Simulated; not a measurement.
The same path of BClFH + H2 (6 atoms, charge 0, multiplicity 1) was run twice with different band settings. Lost on the way: B1–F2, H5–H6. Made: B1–H5, F2–H6.

All numbers below come from RKS PBE0-D4/def2-SVP.

Relaxed end points:

```xyz
6
Properties=species:S:1:pos:R:3
B 0.010 -0.505 -0.036
F 0.035 -0.910 1.211
Cl 1.510 -0.432 -0.928
H -1.031 -0.201 -0.554
H 0.503 2.364 0.807
H 0.121 2.147 1.429
```

```xyz
6
Properties=species:S:1:pos:R:3
B -0.056 0.594 -0.238
F -0.075 0.339 1.694
Cl 1.602 -0.080 -0.464
H -0.963 -0.144 -0.513
H -0.143 1.791 -0.253
H 0.784 -0.035 1.702
```

Common settings: spring 5.0 eV/Å²; optimiser quadratic models (default); start path through a guess of the saddle point; force threshold 0.03 eV/Å; end points relaxed.

| run | movable images | climbing image | iteration limit |
| --- | --- | --- | --- |
| 1 | 9 | yes | 55 |
| 2 | 6 | no | 60 |

Question: What does each run give, and how far can it be trusted?

Answer: Run 1: converged after 37 iterations, highest image 1.795 eV above the first end. A vibrational analysis at the climbing image gives one clearly imaginary mode, 1125i cm⁻¹: a first-order saddle point.
Run 2: converged after 21 iterations, highest image 1.552 eV above the first end. Neighbouring images differ by up to 1.3 eV, so the band resolves the path poorly. No image climbed, so the highest image needn't sit at the top of the path.
The orbitals stay closed-shell, which can raise the energy where a bond breaks towards radicals; this wasn't checked here.

Wall-clock times: PBE0-D4/def2-SVP vibrational analysis, 82 s; PBE0-D4/def2-SVP relaxation (2 runs, 6 atoms), 70 s to 2 min each; PBE0-D4/def2-SVP path search (2 runs, 6 atoms), 6.6 to 17 min each. They ran on one thread of Intel Xeon at 2.5 GHz (Skylake/Cascade Lake). This isn't a like-for-like benchmark. The hosts were shared with other jobs. The program was a development build.
